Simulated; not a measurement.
I need a single point in a Gaussian basis of C4H5O2, SMILES O=C1[CH]COC1. Use the program, Python API. Settings: B3LYP, def2-SVP basis, multiplicity 2.

```xyz
11

O    -2.2070   -0.7551    0.1095
C    -1.0502   -0.3726    0.0390
C     0.1086   -1.2469    0.1478
C     1.2367   -0.2671   -0.1359
O     0.7567    1.0675   -0.1052
C    -0.6510    1.0260   -0.1709
H     0.1762   -1.6340    1.1874
H     2.0493   -0.3864    0.6122
H     1.6534   -0.4786   -1.1436
H    -1.0791    1.6690    0.6267
H    -0.9936    1.3782   -1.1670
```

Script `energy_c4h5o2.py`:
```python
import dft as az

params = {
    "basis_set": "def2-SVP",
    "functional": "b3lyp",
}


def main() -> None:
    geometry_ang = [
        ("O", (-2.207, -0.7551, 0.1095)),
        ("C", (-1.0502, -0.3726, 0.039)),
        ("C", (0.1086, -1.2469, 0.1478)),
        ("C", (1.2367, -0.2671, -0.1359)),
        ("O", (0.7567, 1.0675, -0.1052)),
        ("C", (-0.651, 1.026, -0.1709)),
        ("H", (0.1762, -1.634, 1.1874)),
        ("H", (2.0493, -0.3864, 0.6122)),
        ("H", (1.6534, -0.4786, -1.1436)),
        ("H", (-1.0791, 1.669, 0.6267)),
        ("H", (-0.9936, 1.3782, -1.167)),
    ]
    mol = az.Crystal.molecule()
    for symbol, xyz in geometry_ang:
        mol = mol.atom(symbol, xyz)

    model = (
        mol.calculation()
        .basis(gaussian=params["basis_set"])
        .functional(params["functional"])
        .spin("collinear", total=1)
    )
    res = model.run()
    data = res.report

    print("reference energy %16.6f eV" % data["reference_energy_ev"])
    print("total energy     %16.6f eV" % data["free_energy_ev"])
    print("occupied orbitals outside the frozen core (up, down):", data["n_occupied"], " frozen:", data["n_frozen"], " virtual:", data["n_virtual"])


if __name__ == "__main__":
    main()
```

```console
$ python energy_c4h5o2.py
reference energy     -8314.303983 eV
total energy         -8314.303983 eV
occupied orbitals outside the frozen core (up, down): [23, 22]  frozen: 0  virtual: [86, 87]
```

Total energies depend on the basis set; only differences at equal settings carry meaning. The geometry is a force-field or estimated start, not a minimum of this method, and the basis set is short of its limit. The run takes the species as open-shell (spin multiplicity 2), which needn't be its ground state. b3lyp holds the VWN-RPA fit, as in Gaussian; the form of ORCA and Turbomole is b3lyp5. The whole script took 8.4 s on 1 thread of Arm Neoverse V1, with other jobs on the host, peak memory 0.35 GiB.
